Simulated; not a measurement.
`C#CC(O)Cl` + H–F → `OC(F)Cl` + `C#C`  (substitution at a C–C bond)

Gas-phase electronic energies from the program, PBE0-D4/def2-TZVP geometries. CBS: MP2 limit from def2 TZ/QZ plus the TZ coupled-cluster correction, frozen cores. This one scheme is used for every species. DFT in def2-TZVPP. HSE06 is defined as in plane-wave codes. Each species was taken in one conformer, which may not be the lowest.

`C#CC(O)Cl`:

Cartesian coordinates in Å:
```
C -1.744 -0.645 -0.346
C -0.674 -0.115 -0.242
C 0.618 0.526 -0.067
O 1.116 0.429 1.209
Cl 1.768 -0.179 -1.292
H -2.694 -1.115 -0.447
H 0.572 1.585 -0.317
H 1.038 -0.485 1.503
```

H–F:

```xyz
2

F    -0.043    0.348   -0.298
H     0.043   -0.348    0.298
```

`OC(F)Cl`:

```xyz
6

O     0.827    0.682    0.344
C    -0.240    0.089   -0.224
F    -1.294    0.041    0.629
Cl    0.099   -1.601   -0.722
H     1.133    0.146    1.087
H    -0.525    0.644   -1.115
```

`C#C`:

```xyz
4

C    -0.372    0.412   -0.223
C     0.372   -0.412    0.223
H    -1.035    1.145   -0.620
H     1.035   -1.145    0.620
```

```json
{"level": "LDA (SPW92)", "ΔE (kJ/mol)": "12.4"}
{"level": "HSE06-D4", "ΔE (kJ/mol)": "14.5"}
```

(1) What does CCSD(T)/CBS give? (An estimate is asked.)

Largest T1 diagnostic among the species: 0.013.

Answers

(1) The program gave: +18.0 kJ/mol. The listed levels differ from it by -5.6, -3.5 kJ/mol.

In def2-TZVPP, CCSD(T) changes the Hartree–Fock value by +22.2 kJ/mol (the triples alone add +2.4 kJ/mol) and MP2 changes it by +33.6 kJ/mol. At CCSD(T), def2-SVP lies −18.2 kJ/mol from the extrapolated value and def2-TZVPP −3.7 kJ/mol. The D4 term adds +6.7 kJ/mol with B3LYP and +3.8 kJ/mol with PBE0; it sums over pairs of atoms, weighted by their polarisabilities, and B3LYP, whose exchange is more repulsive, gets the larger term.

B3LYP here is the variant with VWN-RPA as its local correlation; programs differ in this.

CCSD(T)/CBS has its own doubt, a few kJ/mol and more with outer-core shells, so smaller differences from it don't rank the levels.

Wall times of runs on species here (2 to 8 atoms): CCSD(T)/def2-SVP single point (4 runs), 0.15 to 4.2 s each; PBE0-D4/def2-TZVPP single point (4 runs), 0.15 to 3.2 s each; PBE0-D4/def2-TZVP relaxation (4 runs), 0.76 to 52 s each; CCSD(T)/def2-TZVPP single point (4 runs), 0.25 s to 1.7 min each; PBE0-D4/def2-TZVP vibrational analysis (4 runs), 1.2 s to 2.2 min each. They ran on 2 threads of Arm Neoverse V2 (where recorded). Some hosts were shared with other jobs. The program was a development build.
